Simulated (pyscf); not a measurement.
# Four-centre exchange: H₂B–NH₂ + methane (CH₄) -> H₂B–NH₂ + methane (CH₄)

Gas phase, singlet surface, charge 0. Bonds broken: N2–H5, C7–H8. Bonds formed: N2–H8, H5–C7. PySCF, gas phase, ωB97X-D3(BJ)/def2-SVP geometries. MP2 and CC: frozen core, UHF for open shells. ΔMP2 is the change of the MP2 total energy from the triple- to the quadruple-zeta basis.

Transition state (Å):

```xyz
11

B     -2.0506    -0.8369    -0.7412
N     -1.9884     0.4956    -0.3042
H     -1.0654    -1.5335    -0.5519
H     -3.0245    -1.3144    -1.2908
H     -0.9500     0.6514     0.6864
H     -2.7965     1.1001    -0.4498
C      0.4010     0.9303     0.7658
H     -0.6010     0.9028    -0.1713
H      1.0485     1.3219    -0.0380
H      0.8174    -0.0254     1.1105
H      0.3709     1.6822     1.5677
```

One imaginary mode, 2846i cm⁻¹; descent along it reached the two sides named.

```json
[
 {"bond": "N2–H5", "change": "breaks", "reactant side (Å)": "1.013", "saddle": "1.444", "product side": "3.1"},
 {"bond": "C7–H8", "change": "breaks", "reactant side (Å)": "1.099", "saddle": "1.372", "product side": "2.9"},
 {"bond": "N2–H8", "change": "forms", "reactant side (Å)": "3.2", "saddle": "1.452", "product side": "1.014"},
 {"bond": "H5–C7", "change": "forms", "reactant side (Å)": "2.7", "saddle": "1.382", "product side": "1.100"}
]
```

Electronic energies relative to the separated reactants (kcal/mol):

| level | barrier | reaction energy | reverse barrier |
|---|---|---|---|
| ωB97X-D3(BJ)/def2-TZVP | 95.0 | 0.0 | 95.0 |
| PBE/def2-TZVP | 83.4 | 0.0 | 83.4 |
| r²SCAN/def2-TZVP | 87.9 | 0.0 | 87.9 |
| B3LYP-D3(BJ)/def2-TZVP | 92.2 | 0.0 | 92.2 |
| PBE0-D3(BJ)/def2-TZVP | 88.7 | 0.0 | 88.7 |
| M06-2X/def2-TZVP | 93.5 | 0.0 | 93.5 |
| ωB97M-D3(BJ)/def2-TZVP | 93.6 | 0.0 | 93.6 |
| HF/def2-TZVP | 118.1 | 0.0 | 118.1 |
| MP2/def2-QZVPP | 92.9 | 0.0 | 92.9 |
| CCSD/def2-TZVPP | 100.3 | 0.0 | 100.3 |
| CCSD(T)/def2-TZVPP | 96.3 | 0.0 | 96.3 |
| CCSD(T)/def2-TZVPP + ΔMP2(QZVPP) | 95.8 | 0.0 | 95.8 |

With CCSD(T)/def2-TZVPP + ΔMP2(QZVPP) energies and thermal terms (ideal gas, 1 atm, RRHO with modes under 100 cm⁻¹ raised to 100, one conformer, R ln 2 for chiral ones without a mode under 150 cm⁻¹), in kcal/mol:

```
T (K)   ΔH‡    ΔG‡   ΔH   ΔG
-----  ----  -----  ---  ---
298    91.3   99.5  0.0  0.0
600    92.1  107.5  0.0  0.0
900    93.2  115.0  0.0  0.0
1200   94.3  122.1  0.0  0.0
```

The same reactants have a lower exit, to H₂B–CH₃ + NH₃ (barrier +52.1 kcal/mol at ωB97M-D3(BJ), against +93.6 kcal/mol here). This is the saddle that the search found; another between the same sides may lie lower. The CCSD(T) − MP2 part came from the unnamed code, without density fitting, on the same reference.
